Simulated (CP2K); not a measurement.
**C2H5O− (ethanolate) at Pade/SZV-MOLOPT-SR-GTH (core potential)**

Aim: the energy change on altering one bond length of C2H5O− (ethanolate) at Pade/SZV-MOLOPT-SR-GTH (core potential), from 2 runs. 

The calculation is run with CP2K 2026.2.

**1. The system as given**

C2H5O− has 8 atoms, charge -1, and is taken as a singlet. SMILES: `CC[O-]`. The shape is that of a PBE0-D4/def2-TZVPD optimisation.

Bond lengths: C1–C2 1.548 Å, C2–O3 1.325 Å, C1–H4 1.103 Å, C1–H5 1.097 Å, C1–H6 1.097 Å, C2–H7 1.138 Å, C2–H8 1.138 Å. Some angles: C1–C2–O3 114.4°, C1–C2–H7 104.5°, C1–C2–H8 104.5°, O3–C2–H7 114.8°, O3–C2–H8 114.8°, C2–C1–H4 112.2°, C2–C1–H5 109.5°, C2–C1–H6 109.5°, H7–C2–H8 102.5°, H4–C1–H5 108.9°.

**2. The energy at Pade/SZV-MOLOPT-SR-GTH (core potential)**

Contents of calc.inp:

```
&GLOBAL
  PROJECT_NAME calc
  RUN_TYPE ENERGY
  PRINT_LEVEL MEDIUM
&END

&FORCE_EVAL
  METHOD QS
  &DFT
    BASIS_SET_FILE_NAME BASIS_MOLOPT
    POTENTIAL_FILE_NAME GTH_POTENTIALS
    CHARGE -1
    MULTIPLICITY 1
    &QS
      METHOD GPW
      EPS_DEFAULT 1.0E-10
    &END
    ! real-space grids
    &MGRID
      CUTOFF 400
      REL_CUTOFF 50
      NGRIDS 4
    &END
    &POISSON
      PERIODIC NONE
      POISSON_SOLVER WAVELET
    &END
    ! SCF settings
    &SCF
      SCF_GUESS ATOMIC
      EPS_SCF 1.0E-06
      MAX_SCF 100
      ADDED_MOS 10
      &DIAGONALIZATION
        ALGORITHM STANDARD
      &END
      &MIXING
        METHOD DIRECT_P_MIXING
        ALPHA 0.4
      &END
    &END
    &XC
      &XC_FUNCTIONAL PADE
      &END
    &END
    ! extra output
    &PRINT
      &MOMENTS
        PERIODIC F
        REFERENCE COM
        MAX_MOMENT 1
      &END
      &MO ON
        ENERGIES T
        OCCUPATION_NUMBERS T
        NDIGITS 6
        &EACH
          QS_SCF 0
        &END
        ADD_LAST NUMERIC
      &END
      &HIRSHFELD OFF
      &END
    &END
  &END
  &SUBSYS
    &CELL
      ABC [angstrom] 13.2 13.2 13.2
      PERIODIC NONE
    &END
    &COORD
      C     -0.440680     0.576090    -0.258010
      C      0.455590    -0.573780     0.261950
      O      1.696460    -0.210870     0.553250
      H     -1.463760     0.234370    -0.488810
      H      0.003400     1.006710    -1.163790
      H     -0.492690     1.370710     0.496300
      H      0.369470    -1.383990    -0.532330
      H     -0.127780    -1.019260     1.131420
    &END
    &TOPOLOGY
      &CENTER_COORDINATES
      &END
    &END
    &KIND C
      BASIS_SET SZV-MOLOPT-SR-GTH-q4
      POTENTIAL GTH-PADE-q4
    &END
    &KIND O
      BASIS_SET SZV-MOLOPT-SR-GTH-q6
      POTENTIAL GTH-PADE-q6
    &END
    &KIND H
      BASIS_SET SZV-MOLOPT-SR-GTH-q1
      POTENTIAL GTH-PADE-q1
    &END
  &END
&END
```

Launch:

```
OMP_NUM_THREADS=1 cp2k.psmp calc.inp > calc.out
```

Output:

```text
CP2K| version string:                                       CP2K version 2026.2
 CP2K| Input file name                                                  calc.inp

 GLOBAL| Basis set file name                                        BASIS_MOLOPT
 GLOBAL| Potential file name                                      GTH_POTENTIALS
 GLOBAL| Coordinate file name                                      __STD_INPUT__
 GLOBAL| Method name                                                        CP2K
 GLOBAL| Project name                                                       calc
 GLOBAL| Run type                                                         ENERGY
 GLOBAL| FFT library                                                       FFTW3
 GLOBAL| Diagonalization library                                       ScaLAPACK
 GLOBAL| Global print level                                               MEDIUM
 GLOBAL| Total number of message passing processes                             1
 GLOBAL| Number of threads for this process                                    1
 GLOBAL| CPU model name                                                  UNKNOWN

 CELL| Volume [angstrom^3]:                                          2299.968000
 CELL| Vector a [angstrom]:      13.200     0.000     0.000   |a| =    13.200000
 CELL| Vector b [angstrom]:       0.000    13.200     0.000   |b| =    13.200000
 CELL| Vector c [angstrom]:       0.000     0.000    13.200   |c| =    13.200000
 CELL| Angle (b,c), alpha [degree]:                                    90.000000
 CELL| Angle (a,c), beta  [degree]:                                    90.000000
 CELL| Angle (a,b), gamma [degree]:                                    90.000000
 CELL| Numerically orthorhombic:                                             YES
 CELL| Periodicity                                                          NONE

 GENERATE|  Preliminary Number of Bonds generated:                             0
 GENERATE|  Achieved consistency in connectivity generation.

 *** WARNING in qs_environment.F:2210 :: More added MOs requested than     ***
 *** available. The full set of unoccupied MOs will be used. Use           ***
 *** 'ADDED_MOS -1' to always use all available MOs and to get rid of this ***
 *** warning.                                                              ***

 DFT| Spin restricted Kohn-Sham (RKS) calculation                            RKS
 DFT| Multiplicity                                                             1
 DFT| Number of spin states                                                    1
 DFT| Charge                                                                  -1
 DFT| Self-interaction correction (SIC)                                       NO
 DFT| Cutoffs: density                                              1.000000E-10
 DFT|          gradient                                             1.000000E-10
 DFT|          tau                                                  1.000000E-10
 DFT|          cutoff_smoothing_range                               0.000000E+00
 DFT| XC density smoothing                                                  NONE
 DFT| XC derivatives                                                          PW

 FUNCTIONAL| PADE:

 QS| Method:                                                                 GPW
 QS| Density plane wave grid type                        NON-SPHERICAL FULLSPACE
 QS| Number of grid levels:                                                    4
 QS| Density cutoff [a.u.]:                                                200.0
 QS| Multi grid cutoff [a.u.]: 1) grid level                               200.0
 QS|                           2) grid level                                66.7
 QS|                           3) grid level                                22.2
 QS|                           4) grid level                                 7.4
 QS| Grid level progression factor:                                          3.0
 QS| Relative density cutoff [a.u.]:                                        25.0
 QS| Interaction thresholds: eps_pgf_orb:                                1.0E-05
 QS|                         eps_filter_matrix:                          0.0E+00
 QS|                         eps_core_charge:                            1.0E-12
 QS|                         eps_rho_gspace:                             1.0E-10
 QS|                         eps_rho_rspace:                             1.0E-10
 QS|                         eps_gvg_rspace:                             1.0E-05
 QS|                         eps_ppl:                                    1.0E-02
 QS|                         eps_ppnl:                                   1.0E-07

 ATOMIC KIND INFORMATION

  1. Atomic kind: C                                     Number of atoms:       2

     Orbital Basis Set                                      SZV-MOLOPT-SR-GTH-q4

       Number of orbital shell sets:                                           1
       Number of orbital shells:                                               2
       Number of primitive Cartesian functions:                                5
       Number of Cartesian basis functions:                                    4
       Number of spherical basis functions:                                    4
       Norm type:                                                              2

       Atomic covalent radius [Angstrom]:                                  0.770

       Atomic van der Waals radius [Angstrom]:                             1.700

[... 101 lines left out ...]
 Extrapolation method: initial_guess

 Atomic guess: The first density matrix is obtained in terms of atomic orbitals
               and electronic configurations assigned to each atomic kind

 [... atomic calculations of the guess ...]

 Re-scaling the density matrix to get the right number of electrons
                  # Electrons              Trace(P)               Scaling factor
                           20                19.000                        1.053

 Number of electrons:                                                         20
 Number of occupied orbitals:                                                 10
 Number of molecular orbitals:                                                17

 Number of orbital functions:                                                 17
 Number of independent orbital functions:                                     17

 SCF WAVEFUNCTION OPTIMIZATION

  Step     Update method      Time    Convergence         Total energy    Change
  ------------------------------------------------------------------------------
     1 P_Mix/Diag. 0.40E+00    2.0     1.61257549       -29.4036399711 -2.94E+01
     2 P_Mix/Diag. 0.40E+00    1.4     0.83632038       -29.6962789456 -2.93E-01
     3 P_Mix/Diag. 0.40E+00    1.4     0.47327142       -29.8515578912 -1.55E-01
     4 P_Mix/Diag. 0.40E+00    1.4     0.28195427       -29.9423727409 -9.08E-02
     5 P_Mix/Diag. 0.40E+00    1.4     0.16932211       -29.9962457317 -5.39E-02
     6 P_Mix/Diag. 0.40E+00    1.4     0.10167719       -30.0283829260 -3.21E-02
     7 P_Mix/Diag. 0.40E+00    1.4     0.06105255       -30.0476071896 -1.92E-02
     8 DIIS/Diag.  0.73E-03    1.4     0.03671736       -30.0591233308 -1.15E-02
     9 DIIS/Diag.  0.20E-04    1.5     0.00007711       -30.0763754365 -1.73E-02
    10 DIIS/Diag.  0.22E-04    1.4     0.00005235       -30.0763754365 -8.96E-11
    11 DIIS/Diag.  0.12E-04    1.4     0.00002031       -30.0763754372 -6.76E-10
    12 DIIS/Diag.  0.45E-05    1.4     0.00000489       -30.0763754374 -1.60E-10
    13 DIIS/Diag.  0.12E-06    1.4     0.00000015       -30.0763754374 -1.69E-11

  *** SCF run converged in    13 steps ***

  Electronic density on regular grids:        -19.9999999995        0.0000000005
  Core density on regular grids:               18.9999999988       -0.0000000012
  Total charge density on r-space grids:       -1.0000000007
  Total charge density g-space grids:          -1.0000000007

  Overlap energy of the core charge distribution:               0.00000179053946
  Self energy of the core charge distribution:                -73.94230941723519
  Core Hamiltonian energy:                                     24.27814844973532
  Hartree energy:                                              28.76047815516432
  Exchange-correlation energy:                                 -9.17269441559622

  Total energy:                                               -30.07637543739230

 MO| EIGENVALUES AND OCCUPATION NUMBERS
 MO|
 MO|  Index      Eigenvalue [a.u.]        Eigenvalue [eV]             Occupation
 MO|      1              -0.476691             -12.971422               2.000000
 MO|      2              -0.371522             -10.109632               2.000000
 MO|      3              -0.221929              -6.039007               2.000000
[... 13 lines of this table left out ...]
 MO|     17               0.818727              22.278700               0.000000
 MO| Sum:                                                              20.000000
 MO| E(Fermi):            0.267731 a.u.          7.285344 eV
 MO| Band gap:            0.355072 a.u.          9.662006 eV

 !-----------------------------------------------------------------------------!
                     Mulliken Population Analysis

 #  Atom  Element  Kind  Atomic population                           Net charge
       1     C        1          4.353837                             -0.353837
       2     C        1          4.047489                             -0.047489
       3     O        2          6.806780                             -0.806780
[... 4 lines of this table left out ...]
       8     H        3          0.998786                              0.001214
 # Total charge                             20.000000                 -1.000000

 !-----------------------------------------------------------------------------!

 ELECTRIC/MAGNETIC MOMENTS
  Reference Point [Bohr]             13.32577575     12.35323033     12.85242582
  Charges
    Electronic=    -20.00000000    Core=    19.00000000    Total=    -1.00000000
  Dipoles are based on the traditional operator.
  Dipole moment [Debye]
    X= -0.3890597E+01 Y=  0.6525986E+00 Z= -0.1305867E+01  Total=      4.1554684

 ENERGY| Total FORCE_EVAL ( QS ) energy [hartree]            -30.076375437392301

 MEMORY| Estimated peak process memory [MiB]                                1191

 -------------------------------------------------------------------------------
 ----                             MULTIGRID INFO                            ----
 -------------------------------------------------------------------------------
 count for grid        1:           1925          cutoff [a.u.]          200.00
 count for grid        2:            828          cutoff [a.u.]           66.67
 count for grid        3:            500          cutoff [a.u.]           22.22
 count for grid        4:            143          cutoff [a.u.]            7.41
 total gridlevel count  :           3396

 -------------------------------------------------------------------------------
 -                                                                             -
 -                                T I M I N G                                  -
 -                                                                             -
 -------------------------------------------------------------------------------
 SUBROUTINE                       CALLS  ASD         SELF TIME        TOTAL TIME
                                MAXIMUM       AVERAGE  MAXIMUM  AVERAGE  MAXIMUM
 CP2K                                 1  1.0    0.218    0.218   20.894   20.894
 qs_energies                          1  2.0    0.000    0.000   19.755   19.755
 scf_env_do_scf                       1  3.0    0.000    0.000   19.172   19.172
 scf_env_do_scf_inner_loop           13  4.0    0.001    0.001   19.172   19.172
 qs_ks_update_qs_env                 13  5.0    0.000    0.000   15.130   15.130
 rebuild_ks_matrix                   13  6.0    0.000    0.000   15.129   15.129
 qs_ks_build_kohn_sham_matrix        13  7.0    0.001    0.001   15.129   15.129
 fft_wrap_pw1pw2                    162  9.1    0.002    0.002   10.841   10.841
 pw_poisson_solve                    13  8.0    0.848    0.848   10.501   10.501
 fft_wrap_pw1pw2_200                 81  9.8    1.579    1.579   10.228   10.228
 fft3d_s                            163 11.1    5.031    5.031    5.036    5.036
 qs_rho_update_rho_low               14  5.0    0.000    0.000    4.404    4.404
 calculate_rho_elec                  14  6.0    0.167    0.167    4.403    4.403
 ps_wavelet_solve                    13  9.0    4.146    4.146    4.219    4.219
 density_rs2pw                       14  7.0    0.001    0.001    4.058    4.058
 -------------------------------------------------------------------------------

 -------------------------------------------------------------------------------
```

Run time: 21 s. Hardware: 1 thread of Arm Neoverse V2, shared host; peak memory 1.3 GiB.

(Continued in part 2 of 2.)
